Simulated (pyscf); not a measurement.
6 gas-phase steps of one pattern: addition across a multiple bond or ene-type step on the singlet surface, H–O broken and H–O + Hf–O or H–O + O–Ti or H–O + O–Zr formed. Structures and frequencies: ωB97X-D3(BJ)/def2-SVP in PySCF. Electronic energies in kcal/mol, between the relaxed ends of the descent from the saddle (adducts or complexes of the species named), with the reactant end as zero; ΔE‡ and ΔE at ωB97X-D3(BJ)/def2-TZVP. Rows were drawn at random from the steps of this pattern with a verified saddle, stable references and a bound adduct at one end at least.

| row | step | ΔE | ΔE‡ |
|---|---|---|---|
| 1 | H₂O (SMILES O) + O=Hf(F)–F (SMILES [O]=[Hf]([F])[F]) -> HO–Hf(OH)(F)–F (SMILES [OH][Hf]([OH])([F])[F]) | -50.1 | 4.7 |
| 2 | H₂O (SMILES O) + O=Hf(OH)–OH (SMILES [O]=[Hf]([OH])[OH]) -> HO–Hf(OH)(OH)–OH (SMILES [OH][Hf]([OH])([OH])[OH]) | -47.0 | ? |
| 3 | H₂O (SMILES O) + O=Hf(OH)–Cl (SMILES [O]=[Hf]([OH])[Cl]) -> HO–Hf(OH)(OH)–Cl (SMILES [OH][Hf]([OH])([OH])[Cl]) | -45.4 | 5.7 |
| 4 | H₂O (SMILES O) + O=Zr(OH)–Cl (SMILES [O]=[Zr]([OH])[Cl]) -> HO–Zr(OH)(OH)–Cl (SMILES [OH][Zr]([OH])([OH])[Cl]) | -36.6 | 10.0 |
| 5 | H₂O (SMILES O) + O=Ti(F)–F (SMILES [O]=[Ti]([F])[F]) → HO–Ti(OH)(F)–F (SMILES [OH][Ti]([OH])([F])[F]) | -21.6 | 17.2 |
| 6 | H₂O (SMILES O) + O=Ti(OH)–OH (SMILES [O]=[Ti]([OH])[OH]) -> HO–Ti(OH)(OH)–OH (SMILES [OH][Ti]([OH])([OH])[OH]) | -19.4 | 14.4 |

Q: From a straight line through the complete rows, estimate the missing barrier and say how far the line can be trusted.

A: Over the 5 complete rows the means are -34.6 (ΔE) and 10.4 (ΔE‡); least squares gives b = 0.38 and a = 23.6 kcal/mol, with residuals of 1.2 kcal/mol (root mean square; largest about 1.8, rows 5 and 6). For row 2: 23.6 + 0.38 × (-47.0) = 5.7 kcal/mol. The computed barrier is 2.9 kcal/mol, 2.8 under the line. That miss is larger than any residual of the fit: the line gives the trend from Ti to Hf, but not the differences between ligands on one metal. Of the two Ti rows, the more exothermic one even has the higher barrier. As the slope mostly reflects the change of metal, it doesn't tell how early the saddles are. Each barrier is that of the saddle found. Elements past Kr carry the def2 core potentials, without spin-orbit coupling.
